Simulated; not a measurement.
Input file for the program: R-r2SCAN/def2-TZVPP on C2H7N (SMILES CCN), a point of a torsion scan.

Input:
```yaml
crystal:
  periodic: [false, false, false]
  atoms:
    - {symbol: C, position_ang: [1.04020946, 0.44392857, -0.00279289]}
    - {symbol: C, position_ang: [-0.09705212, -0.55505107, -0.17074991]}
    - {symbol: N, position_ang: [-1.37534738, 0.13593552, -0.09885262]}
    - {symbol: H, position_ang: [1.99966566, -0.04869222, -0.13659222]}
    - {symbol: H, position_ang: [0.94162083, 1.23757404, -0.73797006]}
    - {symbol: H, position_ang: [1.01202304, 0.88806866, 0.99021409]}
    - {symbol: H, position_ang: [0.00696933, -1.35453768, 0.58425780]}
    - {symbol: H, position_ang: [-0.03416065, -1.02007123, -1.15892656]}
    - {symbol: H, position_ang: [-2.14144730, -0.51923662, -0.20951458]}
    - {symbol: H, position_ang: [-1.47865444, 0.58347526, 0.80641589]}
basis:
  gaussian:
    orbitals: def2-TZVPP
hamiltonian:
  xc: {name: r2SCAN}
scf: {lower_state_search: off}
```

The log:

```
WARN dft: RAYON_NUM_THREADS=2 ignored (pool sized by the plan → 2); use --threads N
Functional definition: r2SCAN
these checks for a lower state are left out or cut short: stability, starts, cluster_reference, orbital_swaps, neighbouring_geometries, increment
integrals: 0.07 GiB planned
928 factors; their error is unknown
mean field: 0.74 GiB planned
mean field evaluation 1: about -3665.6557 eV, gradient 7.3e1 eV
mean field evaluation 2: about -3651.3534 eV, gradient 1.1e2 eV
mean field evaluation 4: about -3677.3265 eV, gradient 5.8e0 eV
mean field evaluation 8: about -3677.4006 eV, gradient 2.0e-1 eV
mean field evaluation 16: about -3677.3734 eV, gradient 1.4e-4 eV
mean field -3677.37340965 eV, -135.1409801914 hartree, gradient 7.0e-6 eV, S^2 0.000000; 0 other end points of the search recorded, 0 dependent functions left out
reference -3677.37342031 eV, -135.1409805831 hartree; 13, 13 occupied and 178, 178 virtual orbitals, 928 factors
Total energy: -3677.37342031 eV, -135.1409805831 hartree
Checks for a lower state left out: stability, starts, cluster_reference, orbital_swaps, neighbouring_geometries, increment
```

Self-consistency was reached.

Cost: around 2.1 core-seconds (rough).
